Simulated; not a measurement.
Related cells compared by their lattice constants.

Cell A: Y(BC)3 (Pm-3n), 14 atoms in the cell; this is a structure built by hand that this text hasn't matched to a measured one, k-point mesh 8×8×8 on the run's own vectors.
```xyz
14
Lattice="4.8063 0.0000 0.0000 0.0000 4.8063 0.0000 0.0000 0.0000 4.8063" Properties=species:S:1:pos:R:3 pbc="T T T"
Y      0.0000     0.0000     0.0000
Y      2.4031     2.4031     2.4031
B      1.2016     2.4031     0.0000
B      3.6047     2.4031     0.0000
B      0.0000     1.2016     2.4031
B      0.0000     3.6047     2.4031
B      2.4031     0.0000     1.2016
B      2.4031     0.0000     3.6047
C      1.2016     0.0000     2.4031
C      3.6047     0.0000     2.4031
C      2.4031     1.2016     0.0000
C      2.4031     3.6047     0.0000
C      0.0000     2.4031     1.2016
C      0.0000     2.4031     3.6047
```

Cell B: Ca(BC)3 (Pm-3n), 14 atoms in the cell; this is a structure built by hand that this text hasn't matched to a measured one, k-point mesh 8×8×8 on the run's own vectors.
```xyz
14
Lattice="4.7888 0.0000 0.0000 0.0000 4.7888 0.0000 0.0000 0.0000 4.7888" Properties=species:S:1:pos:R:3 pbc="T T T"
Ca     0.0000     0.0000     0.0000
Ca     2.3944     2.3944     2.3944
B      1.1972     2.3944     0.0000
B      3.5916     2.3944     0.0000
B      0.0000     1.1972     2.3944
B      0.0000     3.5916     2.3944
B      2.3944     0.0000     1.1972
B      2.3944     0.0000     3.5916
C      1.1972     0.0000     2.3944
C      3.5916     0.0000     2.3944
C      2.3944     1.1972     0.0000
C      2.3944     3.5916     0.0000
C      0.0000     2.3944     1.1972
C      0.0000     2.3944     3.5916
```

Cell C: La(BC)3 (Pm-3n), 14 atoms in the cell; this is a structure built by hand that this text hasn't matched to a measured one, k-point mesh 8×8×8 on the run's own vectors.
```xyz
14
Lattice="4.9081 0.0000 0.0000 0.0000 4.9081 0.0000 0.0000 0.0000 4.9081" Properties=species:S:1:pos:R:3 pbc="T T T"
La     0.0000     0.0000     0.0000
La     2.4541     2.4541     2.4541
B      1.2270     2.4541     0.0000
B      3.6811     2.4541     0.0000
B      0.0000     1.2270     2.4541
B      0.0000     3.6811     2.4541
B      2.4541     0.0000     1.2270
B      2.4541     0.0000     3.6811
C      1.2270     0.0000     2.4541
C      3.6811     0.0000     2.4541
C      2.4541     1.2270     0.0000
C      2.4541     3.6811     0.0000
C      0.0000     2.4541     1.2270
C      0.0000     2.4541     3.6811
```

Cell D: Sr(BC)3 (Pm-3n), 14 atoms in the cell; this is a structure built by hand that this text hasn't matched to a measured one, k-point mesh 8×8×8 on the run's own vectors.
```xyz
14
Lattice="4.8794 0.0000 0.0000 0.0000 4.8794 0.0000 0.0000 0.0000 4.8794" Properties=species:S:1:pos:R:3 pbc="T T T"
Sr     0.0000     0.0000     0.0000
Sr     2.4397     2.4397     2.4397
B      1.2198     2.4397     0.0000
B      3.6595     2.4397     0.0000
B      0.0000     1.2198     2.4397
B      0.0000     3.6595     2.4397
B      2.4397     0.0000     1.2198
B      2.4397     0.0000     3.6595
C      1.2198     0.0000     2.4397
C      3.6595     0.0000     2.4397
C      2.4397     1.2198     0.0000
C      2.4397     3.6595     0.0000
C      0.0000     2.4397     1.2198
C      0.0000     2.4397     3.6595
```

Cell E: K(BC)3 (Pm-3n), 14 atoms in the cell; this is a structure built by hand that this text hasn't matched to a measured one, k-point mesh 8×8×8 on the run's own vectors.
```
CELL_PARAMETERS angstrom
      4.84731     0.00000     0.00000
      0.00000     4.84731     0.00000
      0.00000     0.00000     4.84731
ATOMIC_POSITIONS crystal
  K  0.00000 0.00000 0.00000
  K  0.50000 0.50000 0.50000
  B  0.25000 0.50000 0.00000
  B  0.75000 0.50000 0.00000
  B  0.00000 0.25000 0.50000
  B  0.00000 0.75000 0.50000
  B  0.50000 0.00000 0.25000
  B  0.50000 0.00000 0.75000
  C  0.25000 0.00000 0.50000
  C  0.75000 0.00000 0.50000
  C  0.50000 0.25000 0.00000
  C  0.50000 0.75000 0.00000
  C  0.00000 0.50000 0.25000
  C  0.00000 0.50000 0.75000
```

Computed with an electronic-structure code (plane waves, PAW), the program's default PAW set. Each column's cells are at rest at that level. No structure search was made; lower ones may exist. The meshes named are those of the closing points. Distinct lengths of the conventional cell; for sheets those of the run's cell.

Values (Å):

| system | PBE | r2SCAN (own geometry) |
|---|---|---|
| A | 4.806 | 4.801 |
| B | 4.789 | 4.779 |
| C | 4.908 | 4.912 |
| D | 4.879 | 4.875 |
| E | 4.847 | 4.838 |

With PBE the first length is lowest for B and highest for C. With r2SCAN (own geometry) the first length is lowest for B and highest for C.

The program is a code for electronic structure.
